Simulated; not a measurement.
Born–Oppenheimer molecular dynamics of AlClH4 (6 atoms, charge 0, multiplicity 1). It starts from a rough guess of a transition structure, not a stationary point.

Level of theory: UKS B3LYP-D4/def2-SVP.

```yaml
ensemble: NVE (velocity Verlet)
time_step: 0.5 fs
steps_asked: 150
starting_velocities_drawn_for: 300 K
seed: 878878
```

Frames 1 fs apart, positions in Å.

Velocities at 10.0 fs (Å/ps):

```
Al 2.35 2.94 -3.44
Cl -2.08 -2.79 0.92
H 13.47 41.64 15.97
H 13.39 18.17 9.16
H 8.43 2.75 3.44
H -24.79 -43.19 31.30
```

```xyz
6
Properties=species:S:1:pos:R:3 time_fs=10.0 energy_less_start_eV=-0.236 T=754
Al -0.419 -0.509 -0.062
Cl 0.809 1.321 -1.347
H 0.178 -1.950 -0.305
H -2.005 -0.338 0.125
H 0.795 0.807 0.448
H 0.525 0.364 1.127
6
Properties=species:S:1:pos:R:3 time_fs=11.0 energy_less_start_eV=-0.254 T=789
Al -0.417 -0.506 -0.066
Cl 0.807 1.318 -1.346
H 0.193 -1.908 -0.289
H -1.989 -0.318 0.135
H 0.803 0.810 0.453
H 0.501 0.322 1.161
6
Properties=species:S:1:pos:R:3 time_fs=12.0 energy_less_start_eV=-0.231 T=746
Al -0.414 -0.502 -0.070
Cl 0.805 1.315 -1.345
H 0.211 -1.869 -0.272
H -1.970 -0.296 0.145
H 0.807 0.808 0.465
H 0.484 0.286 1.194
6
Properties=species:S:1:pos:R:3 time_fs=13.0 energy_less_start_eV=-0.216 T=719
Al -0.412 -0.498 -0.075
Cl 0.802 1.311 -1.343
H 0.235 -1.836 -0.256
H -1.948 -0.271 0.156
H 0.807 0.801 0.485
H 0.473 0.259 1.224
6
Properties=species:S:1:pos:R:3 time_fs=14.0 energy_less_start_eV=-0.251 T=787
Al -0.410 -0.494 -0.080
Cl 0.799 1.307 -1.342
H 0.265 -1.812 -0.241
H -1.927 -0.244 0.168
H 0.801 0.786 0.517
H 0.471 0.243 1.247
6
Properties=species:S:1:pos:R:3 time_fs=15.0 energy_less_start_eV=-0.356 T=989
Al -0.408 -0.489 -0.086
Cl 0.796 1.303 -1.340
H 0.300 -1.800 -0.228
H -1.906 -0.215 0.181
H 0.790 0.762 0.561
H 0.478 0.238 1.263
6
Properties=species:S:1:pos:R:3 time_fs=16.0 energy_less_start_eV=-0.506 T=1276
Al -0.406 -0.484 -0.092
Cl 0.793 1.299 -1.338
H 0.342 -1.798 -0.215
H -1.889 -0.184 0.194
H 0.773 0.732 0.617
H 0.492 0.245 1.273
6
Properties=species:S:1:pos:R:3 time_fs=17.0 energy_less_start_eV=-0.605 T=1463
Al -0.404 -0.477 -0.099
Cl 0.789 1.294 -1.336
H 0.386 -1.804 -0.203
H -1.875 -0.152 0.209
H 0.755 0.699 0.682
H 0.512 0.259 1.282
6
Properties=species:S:1:pos:R:3 time_fs=18.0 energy_less_start_eV=-0.569 T=1400
Al -0.401 -0.471 -0.106
Cl 0.786 1.289 -1.333
H 0.431 -1.812 -0.190
H -1.866 -0.119 0.226
H 0.741 0.670 0.746
H 0.533 0.271 1.301
6
Properties=species:S:1:pos:R:3 time_fs=19.0 energy_less_start_eV=-0.592 T=1449
Al -0.398 -0.464 -0.114
Cl 0.782 1.283 -1.331
H 0.473 -1.821 -0.176
H -1.859 -0.086 0.245
H 0.736 0.658 0.795
H 0.548 0.270 1.346
6
Properties=species:S:1:pos:R:3 time_fs=20.0 energy_less_start_eV=-0.762 T=1766
Al -0.394 -0.457 -0.123
Cl 0.777 1.277 -1.328
H 0.510 -1.826 -0.161
H -1.855 -0.053 0.265
H 0.742 0.666 0.825
H 0.556 0.252 1.419
6
Properties=species:S:1:pos:R:3 time_fs=21.0 energy_less_start_eV=-0.813 T=1867
Al -0.390 -0.450 -0.133
Cl 0.772 1.271 -1.325
H 0.540 -1.826 -0.145
H -1.851 -0.023 0.285
H 0.754 0.683 0.850
H 0.561 0.228 1.505
```

Of the whole run (75 fs, mean temperature of the second half 1855 K): The conserved energy stayed within 1 meV per atom of its start (net change 0.65 meV per atom), so the integration is sound. The system heated up, since it started high on the potential surface and ran downhill. A run of 0.075 ps of so small a system gives no equilibrium averages. The orbitals stay closed-shell, which can raise the energy where a bond breaks towards radicals; this wasn't checked here.

Time of the run: 7.9 min on 1 thread of Arm Neoverse N1, with other jobs on the host, peak memory 0.13 GiB.
